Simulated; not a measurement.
# YBe2: from a trial structure to a relaxed crystal

These are results of DFT PBE, scalar-relativistic, plane waves, PAW, not measurements. Cutoff 420 eV, Γ-centred k mesh, Gaussian smearing, no spin polarisation in the final step.

YBe2 was placed on the cubic Laves (C15) structure type (Fd-3m, No. 227), with Y in place of Mg, Be in place of Cu, at a guessed volume.

```
CELL_PARAMETERS angstrom
0.00000 3.48278 3.48278
3.48278 0.00000 3.48278
3.48278 3.48278 0.00000
ATOMIC_POSITIONS crystal
Y 0.00000 0.00000 0.00000
Y 0.25000 0.25000 0.25000
Be 0.62500 0.62500 0.62500
Be 0.12500 0.62500 0.62500
Be 0.62500 0.62500 0.12500
Be 0.62500 0.12500 0.62500
```

Steps on the 4×4×4 mesh (6 atoms). 4 of 5 steps are shown, and the free energy counts from the last. Trial steps that were taken back and renewals of the plane-wave basis can be among the rows.

| step | ΔF (meV/atom) | V (Å³/atom) | P (GPa) |
| --- | --- | --- | --- |
| 1 | 18.7 | 14.08 | 6.02 |
| 2 | 17.3 | 16.24 | -4.68 |
| 3 | 0.3 | 15.22 | -0.43 |
| 5 | 0.0 | 15.12 | 0.04 |

A final relaxation ran on a 10×10×10 mesh. The relaxed crystal, Fd-3m (No. 227):

Space group Fd-3m:1 (No. 227). a = 7.136 Å, b = 7.136 Å, c = 7.136 Å, α = 90.00°, β = 90.00°, γ = 90.00°
```csv
atom,site,symmetry,x,y,z
Y,8b,-43m,0.0000,0.0000,0.5000
Be,16c,.-3m,0.1250,0.1250,0.1250
```

```
Volume per atom          : 15.14 Å³
Density                  : 3.91 g/cm³
Energy over the elements : 0.10 eV/atom
Gap on the 10×10×10 mesh : 0 eV (a metal)
```

Energies over the elements count from the elements' standard structures at the same level, with no empirical corrections.

The final run used a 10×10×10 mesh on its 6-atom cell and 0.10 eV smearing. For metals, differences of a few meV/atom aren't resolved.

Symmetry constrained the relaxation, so the result can be a saddle point.

Cost: 3 runs of about 0.45 core-minutes in all, on Arm Neoverse V2 (shared hosts).